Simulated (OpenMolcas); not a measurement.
# NaSH (SMILES [Na][SH]), step by step

Aim: the energy (HF/ANO-RCC-VDZP), then the excited states (CASSCF(8,7)/ANO-RCC-VDZP), then a structure relaxation (CASPT2[IPEA 0](8,7)/ANO-RCC-VDZP), then a calculation of the kind “spin-orbit” (CASPT2[IPEA 0](8,7)/ANO-RCC-VDZP), then the excited states (CASSCF(8,7)/ANO-RCC-VDZP), then energy and forces (CASSCF(8,7)/ANO-RCC-VDZP), then a geometry optimisation (CASSCF(8,7)/ANO-RCC-VDZP) of NaSH. 

Program for the calculation: OpenMolcas 26.06.

1 further run of the same task is left out (set aside as unsound or not needed).

## 1. The system as given

The species is NaSH (3 atoms), meant as a singlet with charge 0. SMILES: `[Na][SH]`. The shape is that of a PBE0-D4/def2-TZVP optimisation.

Bond lengths: Na1–S2 2.475 Å, S2–H3 1.345 Å. Angles: Na1–S2–H3 93.6°.

## 2. A single-point energy at HF/ANO-RCC-VDZP (DKH2, RICD fitting) (run 1)

Input file struct.xyz:

```xyz
3

Na     1.522800    -0.206700     0.802700
S     -0.548100     0.679300    -0.223400
H     -0.985700    -0.537400    -0.592500
```

Input file step1.inp:

```
&GATEWAY
COORD = struct.xyz
BASIS = ANO-RCC-VDZP
GROUP = NoSym
RICD
&SEWARD
&SCF
PRORBITALS = 1 2
```

Started as:

```bash
$ export MOLCAS_MEM=1860
$ pymolcas step1.inp > step1.log
```

Log, shortened:

```text
--- Start Module: gateway ---
[...]
--- Stop Module: gateway /rc=_RC_ALL_IS_WELL_ ---
--- Start Module: seward ---
[...]
      Basis functions           41
--- Stop Module: seward /rc=_RC_ALL_IS_WELL_ ---
--- Start Module: scf ---
[...]
       Convergence after  10 Iterations
[...]
::    Total SCF energy                               -561.3114049692
[...]
      Total spin, S                                     0.0000000000
[...]
      Total electronic charge=   28.000000
      Total            charge=   -0.000000
[...]
      Dipole Moment (debye):
      Origin of the operator (angstrom)=    0.2947    0.2935    0.1914
                   X=  7.7805E+00               Y= -3.8049E+00               Z=  3.8035E+00           Total=  9.4594E+00
      Quadrupole Moment (debye*angstrom):
[...]
--- Stop Module: scf /rc=_RC_ALL_IS_WELL_ ---
[...]
```

It took 2.9 s on 1 thread of Arm Neoverse V1, shared host.

## 3. The excited states at CASSCF(8,7)/ANO-RCC-VDZP (DKH2, RICD fitting, 5 states averaged) (run 2)

struct.xyz is that of step 2.

Input file step2.input:

```
>>> EXPORT MOLCAS_PRINT=2

&gateway
 coord=struct.xyz
 basis=ANO-RCC-VDZP
 group=NoSym
 ricd

&seward

&rasscf
 fileorb=$CurrDir/step1.ScfOrb
 spin=1
 nactel=8 0 0
 inactive=10
 ras2=7
 ciroot=5 5 1
 orblisting=Nothing
```

Started as:

```bash
$ export MOLCAS_MEM=1860
$ pymolcas step2.input > step2.log
```

Log, shortened:

```text
--- Start Module: gateway ---
[...]
      Basis functions           41
[...]
      Number of active orbitals                  7
[...]
      Spin quantum number                      0.0
[...]
      Active orbitals                            7
[...]
      Number of CSFs                           490
[...]
      Number of root(s) required                 5
[...]
      Convergence after 38 iterations
[...]
      Natural orbitals and occupation numbers for root  1
      sym 1:   1.997194   1.999237   1.978857   1.991808   0.017400   0.001570   0.013935
      Natural orbitals and occupation numbers for root  2
      sym 1:   1.993409   1.999907   1.986320   1.006177   0.999894   0.000368   0.013925
      Natural orbitals and occupation numbers for root  3
      sym 1:   1.992616   1.998325   1.523724   1.986768   0.479966   0.002955   0.015646
[...]
::    RASSCF root number  1 Total energy:   -561.30303954
::    RASSCF root number  2 Total energy:   -561.23709603
::    RASSCF root number  3 Total energy:   -561.20498009
::    RASSCF root number  4 Total energy:   -561.18342467
::    RASSCF root number  5 Total energy:   -561.16550869
[...]
      Total electronic charge=   28.000000
      Total            charge=   -0.000000
[...]
```

Wall time 7.5 s (1 thread of Arm Neoverse V1, shared host).

The roots found:

```
excited state  energy (eV)
            1        1.794
            2        2.668
            3        3.255
            4        3.742
```

## 4. A structure relaxation at CASPT2[IPEA 0](8,7)/ANO-RCC-VDZP (DKH2, RICD fitting, ipea shift 0 Eh, pt2 variant XMS, 5 states averaged, root 1) (run 3)

struct.xyz is that of step 3.

Input file step3.input:

```
&gateway
  coord = struct.xyz
  basis = ANO-RCC-VDZP
  group = NoSym
  ricd
>>> COPY $CurrDir/step2.RasOrb $Project.RasOrb
>>> EXPORT MOLCAS_MAXITER=40
>>> Do While

&seward

&rasscf
  fileorb = $Project.RasOrb
  spin = 1
  nactel = 8 0 0
  inactive = 10
  ras2 = 7
  ciroot = 5 5 1
  rlxroot = 1
  orblisting = Nothing

&caspt2
  xmultistate = all
  ipea = 0
  imaginary = 0.2
  grdt
  rlxroot = 1

&slapaf
>>> EndDo
```

Started as:

```bash
$ export MOLCAS_MEM=1860
$ pymolcas step3.input > step3.log
```

Log:

```text
--- Start Module: gateway ---

                                              &GATEWAY

                       available to each process: 1.9 GB of memory, 1 thread

++    Symmetry information:
      ---------------------

                    Character Table for C1

                             E
                    a        1  x, y, xy, Rz, z, xz, Ry, yz, Rx, I
--

++    Basis set information:
      ----------------------

      Basis set label: NA.ANO-RCC...4S3P1D.

      Electronic valence basis set:
      ------------------
      Associated Effective Charge  11.000000 au
      Associated Actual Charge     11.000000 au
      Nuclear Model: Point charge

      Shell  nPrim  nBasis  Cartesian Spherical Contaminant
         s      17       4        X
         p      12       3        X
         d       5       1                 X

      Basis set label: S.ANO-RCC...4S3P1D.

      Electronic valence basis set:
      ------------------
      Associated Effective Charge  16.000000 au
      Associated Actual Charge     16.000000 au
      Nuclear Model: Point charge

      Shell  nPrim  nBasis  Cartesian Spherical Contaminant
         s      17       4        X
         p      12       3        X
         d       5       1                 X

      Basis set label: H.ANO-RCC...2S1P.

      Electronic valence basis set:
      ------------------
      Associated Effective Charge   1.000000 au
      Associated Actual Charge      1.000000 au
      Nuclear Model: Point charge

      Shell  nPrim  nBasis  Cartesian Spherical Contaminant
         s       8       2        X
         p       4       1        X
--

++    Molecular structure info:
      -------------------------

                    ************************************************
                    **** Cartesian Coordinates / bohr, angstrom ****
                    ************************************************

     Center  Label                x              y              z                     x              y              z
        1      NA1              2.877675      -0.390606       1.516883              1.522800      -0.206700       0.802700
        2      S2              -1.035759       1.283691      -0.422165             -0.548100       0.679300      -0.223400
        3      H3              -1.862703      -1.015539      -1.119663             -0.985700      -0.537400      -0.592500

                    ***************************************
                    *    InterNuclear Distances / bohr    *
                    ***************************************

               1 NA1           2 S2            3 H3
    1 NA1      0.000000
    2 S2       4.677408        0.000000
    3 H3       5.460137        2.541023        0.000000

                    *******************************************
                    *    InterNuclear Distances / angstrom    *
                    *******************************************

               1 NA1           2 S2            3 H3
    1 NA1      0.000000
    2 S2       2.475178        0.000000
    3 H3       2.889380        1.344651        0.000000
--

            Nuclear Potential Energy             45.93895788 au

--- Stop Module: gateway /rc=_RC_ALL_IS_WELL_ ---

>>> COPY step2.RasOrb step3.RasOrb

>>> EXPORT MOLCAS_MAXITER = 40

--- Start Module: seward ---

                                              &SEWARD

                       available to each process: 1.9 GB of memory, 1 thread

               SEWARD will generate:
                  Multipole Moment integrals up to order  2
                  Kinetic Energy integrals
                  Nuclear Attraction integrals (point charge)
                  One-Electron Hamiltonian integrals
                  Velocity integrals
                  Relativistic Douglas-Kroll-Hess integrals:
                    - Parametrization         : EXP
                    - DKH order of Hamiltonian: 2
                    - DKH order of Properties : 0
                         - multipole moment operators
                         - electric potential operators
                         - contact operators
                  Orbital angular momentum around (  0.5568   0.5546   0.3617 )
                  Velocity quadrupole around (  0.5568   0.5546   0.3617 )
                  Atomic mean-field integrals
                  RI decomposed two-electron repulsion integrals stored Cholesky style
                   - acCD auxiliary basis
                   - CD Threshold:   1.00E-04

                   Integrals are discarded if absolute value <: 1.00E-14
                   Integral cutoff threshold is set to       <: 1.00E-16

            Nuclear Potential Energy             45.93895788 au

      Basis set specifications :
      Symmetry species         a
      Basis functions           41

--- Stop Module: seward /rc=_RC_ALL_IS_WELL_ ---

--- Start Module: rasscf ---

                                              &RASSCF

                       available to each process: 1.9 GB of memory, 1 thread

      Header of the ONEINT file:
      --------------------------

      OrdInt status: non-squared

      Cartesian coordinates in angstrom:
      -----------------------------------------------------
      No.  Label        X            Y            Z
      -----------------------------------------------------
       1   NA1        1.52280000  -0.20670000   0.80270000
       2   S2        -0.54810000   0.67930000  -0.22340000
       3   H3        -0.98570000  -0.53740000  -0.59250000
      -----------------------------------------------------
      Nuclear repulsion energy =   45.93895788

++    Wave function specifications:
      -----------------------------

[... 64 lines left out ...]
                                         RASSCF iterations: Energy and convergence statistics
[... 21 lines left out ...]
      energy=    -561.303038
[... 7 lines left out ...]
      conf/sym  1111111     Coeff  Weight
[... 13 lines left out ...]
      printout of CI-coefficients larger than  0.05 for root  4
[... 8 lines left out ...]
      energy=    -561.165508
[... 13 lines left out ...]
      Natural orbitals and occupation numbers for root  3
[... 12 lines left out ...]
++    Final optimization conditions:
[... 17 lines left out ...]
::    RASSCF root number  2 Total energy:   -561.23709606
[... 3 lines left out ...]
      Von Neumann Entropy (Root   1) =  0.14121
[... 164 lines left out ...]
      Von Neumann Entropy (Root   3) =  0.87776
[... 163 lines left out ...]
      Von Neumann Entropy (Root   5) =  1.06572
[... 84 lines left out ...]
      Natural orbitals for root   3 are written to the RASORB.3 file
[... 3 lines left out ...]
      Spin density orbitals for root   2 are written to the SPDORB.2 file
[... 57 lines left out ...]
      Imaginary shift                            0.20
[... 66 lines left out ...]
      Total energy:            -561.5584721438
[... 49 lines left out ...]
      Reference energy:        -561.2370960578
[... 51 lines left out ...]
  FINAL CASPT2 RESULT:
[... 28 lines left out ...]
 Compute H0 matrices for state    4
[... 31 lines left out ...]
      Reference weight:           0.93128
[... 50 lines left out ...]
      Total energy:            -561.3688066433
[... 49 lines left out ...]
::    XMS-CASPT2 Root  3     Total energy:   -561.41824879
[... 150 lines left out ...]
        Conf  SGUGA info        Occupation    Coefficient         Weight
[... 78 lines left out ...]
      Dipole Moment (debye):
[... 74 lines left out ...]
     Convergence threshold=               1.0000E-04
[... 103 lines left out ...]
 Convergence test a la Schlegel.
[... 20 lines left out ...]
  force constant weighted redundant internal coordinates.
[... 112 lines left out ...]
Iter      Energy       Change     Norm      Max    Element    Max     Element     Final Energy Update Update   Index
[... 86 lines left out ...]
       +  Value      Threshold Converged? +  Value      Threshold Converged? +
[... 88 lines left out ...]
 Convergence not reached yet!
[... 149 lines left out ...]
Iter      Energy       Change     Norm      Max    Element    Max     Element     Final Energy Update Update   Index
[... 94 lines left out ...]
       +  Value      Threshold Converged? +  Value      Threshold Converged? +
[... 89 lines left out ...]
 Geometry is converged in   8 iterations to a Minimum Structure
[... 22 lines left out ...]
 * Nuclear coordinates of the final structure / angstrom *
[... 157 lines left out ...]
      Convergence after  4 iterations
[... 12 lines left out ...]
      conf/sym  1111111     Coeff  Weight
[... 12 lines left out ...]
      printout of CI-coefficients larger than  0.05 for root  3
[... 8 lines left out ...]
      energy=    -561.185660
[... 8 lines left out ...]
      conf/sym  1111111     Coeff  Weight
[... 15 lines left out ...]
      Natural orbitals and occupation numbers for root  4
[... 13 lines left out ...]
      RASSCF energy for state  1                   -561.30322867
[... 14 lines left out ...]
::    RASSCF root number  3 Total energy:   -561.20720202
[... 31 lines left out ...]
      Dipole Moment (debye):
[... 164 lines left out ...]
      Dipole Moment (debye):
[... 163 lines left out ...]
      Dipole Moment (debye):
[... 56 lines left out ...]
      Natural orbitals for root   4 are written to the RASORB.4 file
[... 3 lines left out ...]
      Spin density orbitals for root   3 are written to the SPDORB.3 file
[... 81 lines left out ...]
 Compute H0 matrices for state    1
[... 31 lines left out ...]
      Reference weight:           0.89553
[... 51 lines left out ...]
      Total energy:            -561.4423958296
[... 49 lines left out ...]
      Reference energy:        -561.2072020228
[... 50 lines left out ...]
  FINAL CASPT2 RESULT:
[... 28 lines left out ...]
 Compute H0 matrices for state    5
[... 31 lines left out ...]
      Reference weight:           0.92989
[... 1 line left out ...]
      Contributions to the CASPT2 correlation energy
      Active & Virtual Only:         -0.1195791881
      One Inactive Excited:          -0.0012583396
      Two Inactive Excited:          -0.0807154864

++ Denominators, etc.
--------------------------------------------------------------------------------------------------------------
 Report on small energy denominators, large coefficients, and large energy contributions.
CASE  SYMM ACTIVE-MIX  NON-ACTIVE INDICES          DENOMINATOR     RHS VALUE       COEFFICIENT     CONTRIBUTION
ATVX     1  Mu1.0001  Se1.018                       0.00855849     -0.00000008      0.00000002     -0.00000000
ATVX     1  Mu1.0002  Se1.018                       0.02513743      0.00003279     -0.00001664     -0.00000000
ATVX     1  Mu1.0003  Se1.018                       0.22872328      0.00210612     -0.00536829     -0.00001131
[... 28 lines of this table left out ...]
BJAIM    1  Se1.039 In1.009 Se1.039 In1.010         8.17821014      0.23121653     -0.02825603     -0.00653326
--

   (Skipping property calculation,
    use PROP keyword to activate)
--

  Total CASPT2 energies:

  State-specific CASPT2 energies obtained using
  rotated states do not have a well-defined physical
  meaning, however they can be extracted from the
  diagonal of the effective Hamiltonian.

++ Multi-State CASPT2 section:
********************************************************************************
  MULTI-STATE CASPT2 SECTION
--------------------------------------------------------------------------------

  Output diagonal energies have been shifted. Add    561.00000000000000

  Effective Hamiltonian matrix (Symmetric):

                1               2               3               4               5
   1     -1122.54713118
   2         0.00000002  -1122.44238974
   3         0.02142252      0.00000002  -1122.42446909
   4         0.00000000     -0.00032940     -0.00000000  -1122.38798782
   5         0.00365855      0.00000000      0.00030811     -0.00000001  -1122.37149196

       Total XMS-CASPT2 energies:
::    XMS-CASPT2 Root  1     Total energy:   -561.55083540
::    XMS-CASPT2 Root  2     Total energy:   -561.44239173
::    XMS-CASPT2 Root  3     Total energy:   -561.42085232
::    XMS-CASPT2 Root  4     Total energy:   -561.38798583
::    XMS-CASPT2 Root  5     Total energy:   -561.37140452

       Eigenvectors:
            0.98574702      0.00000002      0.16670495      0.00000001      0.02263338
           -0.00000018      0.99998167      0.00000098     -0.00605463      0.00000007
           -0.16706256     -0.00000100      0.98583308     -0.00000006      0.01494137
           -0.00000001      0.00605463      0.00000008      0.99998167     -0.00000090
           -0.01982194     -0.00000005     -0.01850960      0.00000090      0.99963218

       In terms of the input states:
            0.98189227     -0.00000001     -0.18854501      0.00000000     -0.01839410
           -0.00000004      0.99998952     -0.00000022      0.00457893      0.00000001
            0.18740305      0.00000022      0.98094518     -0.00000009     -0.05125093
            0.00000002     -0.00457893      0.00000011      0.99998952      0.00000030
            0.02770671      0.00000000      0.04687578     -0.00000031      0.99851640

--

  THE ORIGINAL CI ARRAYS ARE NOW MIXED AS LINEAR
  COMBINATIONS, GIVEN BY THE EIGENVECTORS.
  A NEW JOBIPH FILE NAMED 'JOBMIX' IS PREPARED.
********************************************************************************

++ Mixed CI coefficients:
  The CI coefficients for the MIXED state nr.   1
--------------------------------------------------------------------------------
 CI COEFFICIENTS LARGER THAN  5.00E-02
  Occupation of active orbitals, and spin coupling
  of open shells. (u,d: Spin up or down).
  SGUGA info is (Midvert:IsyUp:UpperWalk/LowerWalk)
        Conf  SGUGA info        Occupation    Coefficient         Weight
           1  ( 1:1:   1/   1)   2222000         0.969552       0.940030
          10  ( 1:1:  10/   1)   2220002        -0.052545       0.002761
          11  ( 2:1:   1/   1)   22u2d00        -0.204475       0.041810
          13  ( 2:1:   3/   1)   22u20d0        -0.065182       0.004249
          85  ( 3:1:  15/   1)   2202002        -0.052238       0.002729

  The CI coefficients for the MIXED state nr.   2
--------------------------------------------------------------------------------
 CI COEFFICIENTS LARGER THAN  5.00E-02
  Occupation of active orbitals, and spin coupling
  of open shells. (u,d: Spin up or down).
  SGUGA info is (Midvert:IsyUp:UpperWalk/LowerWalk)
        Conf  SGUGA info        Occupation    Coefficient         Weight
           2  ( 1:1:   2/   1)   222ud00        -0.904461       0.818050
           4  ( 1:1:   4/   1)   222u0d0        -0.413418       0.170914
          86  ( 3:1:  16/   1)   220ud02         0.050913       0.002592
         117  ( 3:1:   7/   3)   u2d2u0d        -0.061243       0.003751

  The CI coefficients for the MIXED state nr.   3
--------------------------------------------------------------------------------
 CI COEFFICIENTS LARGER THAN  5.00E-02
  Occupation of active orbitals, and spin coupling
  of open shells. (u,d: Spin up or down).
  SGUGA info is (Midvert:IsyUp:UpperWalk/LowerWalk)
        Conf  SGUGA info        Occupation    Coefficient         Weight
           1  ( 1:1:   1/   1)   2222000         0.210740       0.044411
          11  ( 2:1:   1/   1)   22u2d00         0.874748       0.765184
          13  ( 2:1:   3/   1)   22u20d0         0.420649       0.176946
          29  ( 2:1:  19/   1)   22u0d02         0.050341       0.002534
          60  ( 2:1:  10/   3)   u22du0d         0.060270       0.003632

  The CI coefficients for the MIXED state nr.   4
--------------------------------------------------------------------------------
 CI COEFFICIENTS LARGER THAN  5.00E-02
  Occupation of active orbitals, and spin coupling
  of open shells. (u,d: Spin up or down).
  SGUGA info is (Midvert:IsyUp:UpperWalk/LowerWalk)
        Conf  SGUGA info        Occupation    Coefficient         Weight
           2  ( 1:1:   2/   1)   222ud00         0.413529       0.171006
           4  ( 1:1:   4/   1)   222u0d0        -0.903944       0.817115
          88  ( 3:1:  18/   1)   220u0d2         0.050640       0.002564
         119  ( 3:1:   9/   3)   u2d20ud        -0.061525       0.003785

  The CI coefficients for the MIXED state nr.   5
--------------------------------------------------------------------------------
 CI COEFFICIENTS LARGER THAN  5.00E-02
  Occupation of active orbitals, and spin coupling
  of open shells. (u,d: Spin up or down).
  SGUGA info is (Midvert:IsyUp:UpperWalk/LowerWalk)
        Conf  SGUGA info        Occupation    Coefficient         Weight
          11  ( 2:1:   1/   1)   22u2d00         0.424538       0.180232
          13  ( 2:1:   3/   1)   22u20d0        -0.898061       0.806514
          30  ( 2:1:  20/   1)   22u00d2        -0.051866       0.002690
          63  ( 2:1:  13/   3)   u22d0ud        -0.063362       0.004015

--

--- Stop Module: last_energy /rc=_RC_ALL_IS_WELL_ ---
           step3.RasOrb step3.RasOrb.1 step3.RasOrb.2 step3.RasOrb.3 step3.RasOrb.4 step3.RasOrb.5 step3.SpdOrb.1 step3.SpdOrb.2 step3.SpdOrb.3 step3.SpdOrb.4 step3.SpdOrb.5
           xmldump
--- Module last_energy spent 5 seconds ---

>>> END DO

.##################.
.# Happy landing! #.
.##################.

    Timing: Wall=85.06 User=76.16 System=8.75
```

Wall time 86 s (1 thread of Arm Neoverse V1, shared host).

The path in brief:

```
step  energy from the first frame kept (eV)  largest force (eV/Å)
   0                                 0.0000                0.4229
   1                                -0.0042                0.2284
   2                                -0.0067                0.1670
   3                                -0.0076                0.1487
   4                                -0.0084                0.0729
   5                                -0.0087                0.0028
   6                                -0.0087                0.0019
   7                                -0.0087                0.0025
```

After the run. Bond lengths: Na1–S2 2.520 Å, S2–H3 1.359 Å. Angles: Na1–S2–H3 95.3°.

The roots found:

```
excited state  energy (eV)
            1        2.951
            2        3.537
            3        4.431
            4        4.883
```

(Continued in part 2 of 4.)
